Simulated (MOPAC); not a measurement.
# CH5AlF− (SMILES F[CH2][AlH3-]): a chain of runs

We compute a structure relaxation (singlet CH5AlF−, AM1), then the harmonic vibrations (singlet CH5AlF−, AM1), then energy and one-electron properties (singlet CH5AlF−, AM1), then the vertical excitations (singlet CH5AlF−, INDO/S(10 orbitals)), then the energy (triplet CH5AlF−, AM1), then a geometry optimisation (triplet CH5AlF−, AM1) of CH5AlF. 

The results are computed with MOPAC 23.2.5.

5 further runs of the same task are left out: 1 that didn't finish, 4 set aside as unsound or not needed.

### Step 1. The structure to begin with

CH5AlF−: 8 atoms, total charge -1, spin state singlet. SMILES: `F[CH2][AlH3-]`. All atoms were displaced at random from a relaxed shape. The run starts from this shape.

Bond lengths: F1–C2 1.379 Å, C2–Al3 2.069 Å, C2–H4 1.143 Å, C2–H5 1.069 Å, Al3–H6 1.589 Å, Al3–H7 1.590 Å, Al3–H8 1.659 Å. Some angles: F1–C2–Al3 125.2°, F1–C2–H4 103.6°, F1–C2–H5 108.6°, Al3–C2–H4 105.3°, Al3–C2–H5 109.0°, C2–Al3–H6 110.6°, C2–Al3–H7 101.0°, C2–Al3–H8 112.5°, H4–C2–H5 102.7°, H6–Al3–H7 112.4°.

### Step 2. A geometry optimisation at AM1 (run 1)

Input file mol.mop:

```
AM1 CHARGE=-1 CYCLES=300 GNORM=0.05 BFGS THREADS=1 AUX(PRECISION=6)
CH5AlF

F     -1.337533 1     1.332791 1    -1.072297 1
C     -0.631886 1     0.176479 1    -0.811604 1
Al     0.551430 1    -0.148970 1     0.854322 1
H      0.073730 1     0.085218 1    -1.705529 1
H     -1.286687 1    -0.658630 1    -0.941874 1
H     -0.333440 1    -0.171638 1     2.173436 1
H      1.170252 1    -1.573591 1     0.514876 1
H      1.781313 1     0.956451 1     0.985220 1
```

Run with:

```console
$ mopac mol.mop
```

mol.out:

```text
MOPAC v23.2.5
AM1 CALCULATION RESULTS

 *  AM1        - The AM1 Hamiltonian to be used
 *
 *
 *
 *                 CHARGE ON SYSTEM = -1
 *
 *
 *
 *  BFGS       - USE THE BFGS GEOMETRY OPTIMIZER
 *  THREADS=1  - MULTI-THREADING NOT USED
 *  CYCLES=    - DO A MAXIMUM OF 300 STEPS
 *  GNORM      - EXIT WHEN GRADIENT NORM DROPS BELOW 0.050
 *  AUX        - OUTPUT AUXILIARY INFORMATION
AM1 CHARGE=-1 CYCLES=300 GNORM=0.05 BFGS THREADS=1 AUX(PRECISION=6)
 CH5AlF

   ATOM   CHEMICAL          X               Y               Z
  NUMBER   SYMBOL      (ANGSTROMS)     (ANGSTROMS)     (ANGSTROMS)

     1       F         -1.33753300  *   1.33279100  *  -1.07229700  *
     2       C         -0.63188600  *   0.17647900  *  -0.81160400  *
     3      Al          0.55143000  *  -0.14897000  *   0.85432200  *
     4       H          0.07373000  *   0.08521800  *  -1.70552900  *
     5       H         -1.28668700  *  -0.65863000  *  -0.94187400  *
     6       H         -0.33344000  *  -0.17163800  *   2.17343600  *
     7       H          1.17025200  *  -1.57359100  *   0.51487600  *
     8       H          1.78131300  *   0.95645100  *   0.98522000  *

          CARTESIAN COORDINATES

    NO.       ATOM           X           Y           Z

     1         F         -1.3375      1.3328     -1.0723
     2         C         -0.6319      0.1765     -0.8116
     3        Al          0.5514     -0.1490      0.8543
     4         H          0.0737      0.0852     -1.7055
     5         H         -1.2867     -0.6586     -0.9419
     6         H         -0.3334     -0.1716      2.1734
     7         H          1.1703     -1.5736      0.5149
     8         H          1.7813      0.9565      0.9852

           Empirical Formula: C H5 F Al  =     8 atoms

      MOLECULAR POINT GROUP   :   Cs

      RHF CALCULATION, NO. OF DOUBLY OCCUPIED LEVELS = 10

          Geometry optimization using BFGS
 CYCLE:     1 TIME:   0.000 TIME LEFT:  2.00D  GRAD.:    50.582 HEAT: -99.67797
 CYCLE:     2 TIME:   0.000 TIME LEFT:  2.00D  GRAD.:    54.300 HEAT: -101.6529
 CYCLE:     3 TIME:   0.000 TIME LEFT:  2.00D  GRAD.:    45.258 HEAT: -105.1648
 CYCLE:     4 TIME:   0.000 TIME LEFT:  2.00D  GRAD.:    23.535 HEAT: -106.4720
 CYCLE:     5 TIME:   0.000 TIME LEFT:  2.00D  GRAD.:    20.485 HEAT: -106.9878
 CYCLE:     6 TIME:   0.000 TIME LEFT:  2.00D  GRAD.:    11.344 HEAT: -107.3603
 CYCLE:     7 TIME:   0.000 TIME LEFT:  2.00D  GRAD.:    11.562 HEAT: -107.5244
 CYCLE:     8 TIME:   0.004 TIME LEFT:  2.00D  GRAD.:     5.531 HEAT: -107.6138
 CYCLE:     9 TIME:   0.000 TIME LEFT:  2.00D  GRAD.:     4.152 HEAT: -107.6791
 CYCLE:    10 TIME:   0.000 TIME LEFT:  2.00D  GRAD.:     2.405 HEAT: -107.7121
 CYCLE:    11 TIME:   0.000 TIME LEFT:  2.00D  GRAD.:     2.125 HEAT: -107.7185
 CYCLE:    12 TIME:   0.000 TIME LEFT:  2.00D  GRAD.:     1.353 HEAT: -107.7258
 CYCLE:    13 TIME:   0.000 TIME LEFT:  2.00D  GRAD.:     0.460 HEAT: -107.7284
 CYCLE:    14 TIME:   0.000 TIME LEFT:  2.00D  GRAD.:     0.219 HEAT: -107.7285
 CYCLE:    15 TIME:   0.000 TIME LEFT:  2.00D  GRAD.:     0.231 HEAT: -107.7286
 CYCLE:    16 TIME:   0.000 TIME LEFT:  2.00D  GRAD.:     0.238 HEAT: -107.7287
 CYCLE:    17 TIME:   0.004 TIME LEFT:  2.00D  GRAD.:     0.231 HEAT: -107.7288
 CYCLE:    18 TIME:   0.000 TIME LEFT:  2.00D  GRAD.:     0.370 HEAT: -107.7290
 CYCLE:    19 TIME:   0.000 TIME LEFT:  2.00D  GRAD.:     0.373 HEAT: -107.7291
 CYCLE:    20 TIME:   0.000 TIME LEFT:  2.00D  GRAD.:     0.722 HEAT: -107.7302
 CYCLE:    21 TIME:   0.000 TIME LEFT:  2.00D  GRAD.:     0.668 HEAT: -107.7317
 CYCLE:    22 TIME:   0.004 TIME LEFT:  2.00D  GRAD.:     0.323 HEAT: -107.7321
 CYCLE:    23 TIME:   0.000 TIME LEFT:  2.00D  GRAD.:     0.283 HEAT: -107.7323
 CYCLE:    24 TIME:   0.000 TIME LEFT:  2.00D  GRAD.:     0.302 HEAT: -107.7324
 CYCLE:    25 TIME:   0.000 TIME LEFT:  2.00D  GRAD.:     0.282 HEAT: -107.7324
 CYCLE:    26 TIME:   0.000 TIME LEFT:  2.00D  GRAD.:     0.186 HEAT: -107.7325
 CYCLE:    27 TIME:   0.004 TIME LEFT:  2.00D  GRAD.:     0.137 HEAT: -107.7326
 CYCLE:    28 TIME:   0.000 TIME LEFT:  2.00D  GRAD.:     0.121 HEAT: -107.7326
 CYCLE:    29 TIME:   0.000 TIME LEFT:  2.00D  GRAD.:     0.141 HEAT: -107.7327
 CYCLE:    30 TIME:   0.000 TIME LEFT:  2.00D  GRAD.:     0.087 HEAT: -107.7327
 CYCLE:    31 TIME:   0.000 TIME LEFT:  2.00D  GRAD.:     0.064 HEAT: -107.7327
 CYCLE:    32 TIME:   0.000 TIME LEFT:  2.00D  GRAD.:     0.059 HEAT: -107.7327
 CYCLE:    33 TIME:   0.000 TIME LEFT:  2.00D  GRAD.:     0.099 HEAT: -107.7327
 CYCLE:    34 TIME:   0.004 TIME LEFT:  2.00D  GRAD.:     0.105 HEAT: -107.7327
 CYCLE:    35 TIME:   0.000 TIME LEFT:  2.00D  GRAD.:     0.068 HEAT: -107.7327
 CYCLE:    36 TIME:   0.000 TIME LEFT:  2.00D  GRAD.:     0.078 HEAT: -107.7327
 CYCLE:    37 TIME:   0.000 TIME LEFT:  2.00D  GRAD.:     0.071 HEAT: -107.7327
 CYCLE:    38 TIME:   0.000 TIME LEFT:  2.00D  GRAD.:     0.076 HEAT: -107.7327
 CYCLE:    39 TIME:   0.004 TIME LEFT:  2.00D  GRAD.:     0.085 HEAT: -107.7327
 CYCLE:    40 TIME:   0.000 TIME LEFT:  2.00D  GRAD.:     0.091 HEAT: -107.7327
 CYCLE:    41 TIME:   0.000 TIME LEFT:  2.00D  GRAD.:     0.093 HEAT: -107.7327
 CYCLE:    42 TIME:   0.000 TIME LEFT:  2.00D  GRAD.:     0.089 HEAT: -107.7327
 CYCLE:    43 TIME:   0.000 TIME LEFT:  2.00D  GRAD.:     0.094 HEAT: -107.7327
 CYCLE:    44 TIME:   0.004 TIME LEFT:  2.00D  GRAD.:     0.105 HEAT: -107.7327
 CYCLE:    45 TIME:   0.000 TIME LEFT:  2.00D  GRAD.:     0.112 HEAT: -107.7327
 CYCLE:    46 TIME:   0.000 TIME LEFT:  2.00D  GRAD.:     0.115 HEAT: -107.7327
 CYCLE:    47 TIME:   0.000 TIME LEFT:  2.00D  GRAD.:     0.102 HEAT: -107.7327
 CYCLE:    48 TIME:   0.004 TIME LEFT:  2.00D  GRAD.:     0.106 HEAT: -107.7327
 CYCLE:    49 TIME:   0.000 TIME LEFT:  2.00D  GRAD.:     0.077 HEAT: -107.7327
 CYCLE:    50 TIME:   0.000 TIME LEFT:  2.00D  GRAD.:     0.066 HEAT: -107.7327
 CYCLE:    51 TIME:   0.000 TIME LEFT:  2.00D  GRAD.:     0.058 HEAT: -107.7327
 TEST ON GRADIENT SATISFIED
PETERS TEST SATISFIED

 -------------------------------------------------------------------------------
 AM1 CHARGE=-1 CYCLES=300 GNORM=0.05 BFGS THREADS=1 AUX(PRECISION=6)
 CH5AlF

     PETERS TEST WAS SATISFIED IN BFGS OPTIMIZATION
     SCF FIELD WAS ACHIEVED

                              AM1 CALCULATION

          FINAL HEAT OF FORMATION =       -107.73269 KCAL/MOL =    -450.75357 KJ/MOL

          COSMO AREA              =        102.21 SQUARE ANGSTROMS
          COSMO VOLUME            =         88.34 CUBIC ANGSTROMS

          GRADIENT NORM           =          0.04816          =       0.01703 PER ATOM
          IONIZATION POTENTIAL    =          5.059019 EV
          HOMO LUMO ENERGIES (EV) =         -5.059  7.341
          NO. OF FILLED LEVELS    =         10
          MOLECULAR WEIGHT        =         63.0304         POINT GROUP:  Cs

          MOLECULAR DIMENSIONS (Angstroms)

            Atom       Atom       Distance
            H     7    F     1     3.90598
            H     5    H     8     3.43927
            H     6    H     4     3.31870

          SCF CALCULATIONS        =        111

          WALL-CLOCK TIME         =      0.039 SECONDS
          COMPUTATION TIME        =      0.036 SECONDS

   ATOM   CHEMICAL          X               Y               Z
  NUMBER   SYMBOL      (ANGSTROMS)     (ANGSTROMS)     (ANGSTROMS)

     1       F         -1.25700148  *   1.34952606  *  -0.79586551  *
     2       C         -0.57162132  *   0.14939281  *  -0.74125757  *
     3      Al          0.50537168  *  -0.13802764  *   0.71791407  *
     4       H          0.04732466  *   0.08409693  *  -1.68024252  *
     5       H         -1.34239729  *  -0.66977740  *  -0.80277308  *
     6       H         -0.28580667  *  -0.12784114  *   1.93603494  *
     7       H          1.12570693  *  -1.44052040  *   0.54390513  *
     8       H          1.52911682  *   0.88931034  *   0.79754837  *

                             CARTESIAN COORDINATES

   1    F       -1.257001483     1.349526057    -0.795865511
   2    C       -0.571621322     0.149392813    -0.741257569
   3   Al        0.505371684    -0.138027638     0.717914069
   4    H        0.047324662     0.084096928    -1.680242516
   5    H       -1.342397289    -0.669777396    -0.802773077
   6    H       -0.285806669    -0.127841137     1.936034943
   7    H        1.125706931    -1.440520397     0.543905131
   8    H        1.529116824     0.889310343     0.797548373

           Empirical Formula: C H5 F Al  =     8 atoms

      MOLECULAR POINT GROUP   :   Cs

                  EIGENVALUES
 -43.75728 -22.18056 -11.57569 -11.46731 -11.38138  -9.06958  -7.15947  -5.52364
  -5.25090  -5.05902   7.34121   7.87031   7.88261   8.02248   9.11846   9.12189
  10.03607

              NET ATOMIC CHARGES AND DIPOLE CONTRIBUTIONS

  ATOM NO.   TYPE          CHARGE      No. of ELECS.   s-Pop       p-Pop
    1          F          -0.220129        7.2201     1.91955     5.30057
    2          C           0.032324        3.9677     1.22478     2.74290
    3         Al          -0.860781        3.8608     1.04531     2.81547
    4          H           0.013971        0.9860     0.98603
    5          H           0.013997        0.9860     0.98600
    6          H           0.009017        0.9910     0.99098
    7          H           0.002332        0.9977     0.99767
    8          H           0.009268        0.9907     0.99073
 DIPOLE           X         Y         Z       TOTAL
 POINT-CHG.    -2.089     0.855    -2.577     3.426
 HYBRID        -0.367     0.064    -0.527     0.645
 SUM           -2.457     0.919    -3.103     4.063

          ATOMIC ORBITAL ELECTRON POPULATIONS

     Atom    s        px        py        pz
    1  F   1.91955   1.81668   1.50688   1.97701
    2  C   1.22478   0.93742   0.77830   1.02718
    3 Al   1.04531   0.93657   0.97347   0.90543
    4  H   0.98603
    5  H   0.98600
    6  H   0.99098
    7  H   0.99767
    8  H   0.99073

 *                    *
 * JOB ENDED NORMALLY *
 *                    *

 TOTAL JOB TIME:             0.04 SECONDS

 == MOPAC DONE ==
```

Run time: 0.06 s. Hardware: 1 thread of Intel Xeon 6975P-C (Granite Rapids), shared host.

Step by step:

```csv
step,energy from the first frame kept (eV),largest force (eV/Å)
0,0.0000,1.5634
3,-0.2946,0.8040
6,-0.3403,0.3329
9,-0.3484,0.0678
12,-0.3491,0.0133
15,-0.3491,0.0061
18,-0.3491,0.0079
21,-0.3493,0.0077
24,-0.3493,0.0061
27,-0.3493,0.0029
30,-0.3493,0.0017
33,-0.3493,0.0028
36,-0.3493,0.0019
39,-0.3493,0.0025
42,-0.3493,0.0026
45,-0.3493,0.0031
48,-0.3493,0.0021
50,-0.3493,0.0015
```

After the run. Bond lengths: F1–C2 1.383 Å, C2–Al3 1.836 Å, C2–H4 1.127 Å, C2–H5 1.126 Å, Al3–H6 1.453 Å, Al3–H7 1.453 Å, Al3–H8 1.453 Å. Some angles: F1–C2–Al3 117.2°, F1–C2–H4 106.8°, F1–C2–H5 106.8°, Al3–C2–H4 109.3°, Al3–C2–H5 109.3°, C2–Al3–H6 110.2°, C2–Al3–H7 107.2°, C2–Al3–H8 110.3°, H4–C2–H5 106.8°, H6–Al3–H7 109.8°.

### Step 3. The harmonic vibrations at AM1 (run 2)

Input file calc.mop:

```
AM1 THERMO CHARGE=-1 ISOTOPE FORCE AUX(PRECISION=9) THREADS=1
CH5AlF
F[CH2][AlH3-]
F     -1.257001 1     1.349526 1    -0.795866 1
C     -0.571621 1     0.149393 1    -0.741258 1
Al     0.505372 1    -0.138028 1     0.717914 1
H      0.047325 1     0.084097 1    -1.680243 1
H     -1.342397 1    -0.669777 1    -0.802773 1
H     -0.285807 1    -0.127841 1     1.936035 1
H      1.125707 1    -1.440520 1     0.543905 1
H      1.529117 1     0.889310 1     0.797548 1
```

Run with:

```console
$ mopac calc.mop
```

calc.out, shortened:

```text
MOPAC v23.2.5
AM1 CALCULATION RESULTS
[...]
           Empirical Formula: C H5 F Al  =     8 atoms
      MOLECULAR POINT GROUP   :   Cs
[...]
 DIPOLE           X         Y         Z       TOTAL
 POINT-CHG.    -8.546    -6.603    -0.001    10.800
 HYBRID        -0.258    -0.591     0.000     0.645
 SUM           -8.804    -7.195    -0.000    11.370
          GRADIENT NORM =   0.07445
[...]
 FREQUENCY           -40.79         F 1 -- C 2         +17.6% (-99.9%)      0.0%
[...]
           FORCE CONSTANT IN CARTESIAN COORDINATES (Millidynes/A)
    ATOM   CHEMICAL       X               Y               Z
   NUMBER   SYMBOL  FORCE CONSTANT  FORCE CONSTANT  FORCE CONSTANT
      1       F        9.394333        0.629536        0.775470
      2       C       10.034785        5.711506        7.211566
      3      Al        3.677392        4.219607        3.574140
      4       H        1.363425        1.781074        3.495462
      5       H        1.363426        1.781253        3.495281
      6       H        0.342317        0.764449        1.548742
      7       H        2.163143        0.303074        0.224720
      8       H        0.342317        0.764531        1.548660
[...]
 * JOB ENDED NORMALLY *
[...]
```

Run time: 0.06 s. Hardware: 1 thread of Intel Xeon 6975P-C (Granite Rapids), shared host.

[end of part 1 of 4]
